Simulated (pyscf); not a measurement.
CH₅FO₃Si₃ (SMILES FC1=[SiH]O[SiH2]O[SiH2]O1) + HF (SMILES F) → CH₆F₂O₃Si₃ (SMILES FC1O[SiH2]O[SiH2]O[SiH]1F) (addition across a multiple bond or ene-type step; singlet surface; F–H broken, F–Si, C–H formed). PySCF, gas phase, ωB97X-D3(BJ)/def2-SVP geometries. Energies in kcal/mol from the separated reactants.

```csv
level,barrier,reaction energy
ωB97X-D3(BJ)/def2-TZVP,(withheld),-100.4
PBE/def2-TZVP,1.2,-85.1
r²SCAN/def2-TZVP,(withheld),(withheld)
B3LYP-D3(BJ)/def2-TZVP,2.3,-93.5
M06-2X/def2-TZVP,0.3,-100.1
HF/def2-TZVP,13.1,-108.6
```

Q: Fill in the missing entries.

A: 
- ωB97X-D3(BJ)/def2-TZVP, barrier: -0.2
- r²SCAN/def2-TZVP, barrier: 0.9
- r²SCAN/def2-TZVP, reaction energy: -93.4

On the reactant side the descent ends in a complex, 7.0 kcal/mol under the separated species and 6.7 kcal/mol under the saddle at ωB97X-D3(BJ)/def2-TZVP. At ωB97X-D3(BJ) the saddle lies under the separated reactants, which points to a path from their complex (located at ωB97X-D3(BJ) alone). cyclic CH₅FO₃Si₃ (SMILES FC1=[SiH]O[SiH2]O[SiH2]O1) lies 6.8 kcal/mol over its isomer cyclic CH₅FO₃Si₃ (SMILES F[C][SiH]1O[SiH2]O[SiH2]O1) [triplet] (electronic energy, ωB97M-D3(BJ)/def2-TZVP). One saddle was located; it need not be the lowest between these sides. A restricted solution here is unstable towards spin polarisation, so biradical character is likely and single-reference numbers are less safe.
